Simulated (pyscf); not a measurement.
Routes from H₂N–SiH₃ + H₂N–SiH₃

Candidate steps break at most two bonds and form at most two. Each was searched with GFN2-xTB (tblite) first. Single points on ωB97X-D3(BJ)/def2-SVP structures (PySCF, gas phase). Energies: ωB97M-D3(BJ)/def2-TZVP, kJ/mol, from the separated reactants, singlet surface; ΔG‡ with ideal gas, 1 atm, RRHO with modes under 100 cm⁻¹ raised to 100, one conformer, R ln 2 for chiral ones without a mode under 150 cm⁻¹.

| products | type | ΔE‡ | ΔE | ΔG‡ 298 K | ΔG‡ 900 K | ν‡ (cm⁻¹) |
|---|---|---|---|---|---|---|
| H₃Si–NH–SiH₃ + NH₃ | four-centre exchange | 131.5 | -10.8 | 179.7 | 285.7 | 1078i |
| H₂N–NH₂ + H₃Si–SiH₃ | four-centre exchange | 559.1 | +260.8 | 613.0 | 721.5 | 918i |

Row 1: On the reactant side the descent ends in a complex (not fully relaxed), 18.5 kJ/mol under the separated species and 143.6 kJ/mol under the saddle at ωB97X-D3(BJ)/def2-TZVP. On the product side the descent ends in a complex (not fully relaxed), 25.2 kJ/mol under the separated species and 166.2 kJ/mol under the saddle at ωB97X-D3(BJ)/def2-TZVP. Row 2: On the reactant side the descent ends in a complex (not fully relaxed), 18.3 kJ/mol under the separated species and 578.3 kJ/mol under the saddle at ωB97X-D3(BJ)/def2-TZVP. On the product side the descent ends in a complex (not fully relaxed), 23.7 kJ/mol under the separated species and 342.1 kJ/mol under the saddle at ωB97X-D3(BJ)/def2-TZVP. 

Plain bond fissions and candidates not yet searched are not listed, and one of them may be faster. Each barrier is that of the saddle found; lower ones may exist. A restricted solution here is unstable towards spin polarisation, so biradical character is likely and single-reference numbers are less safe.
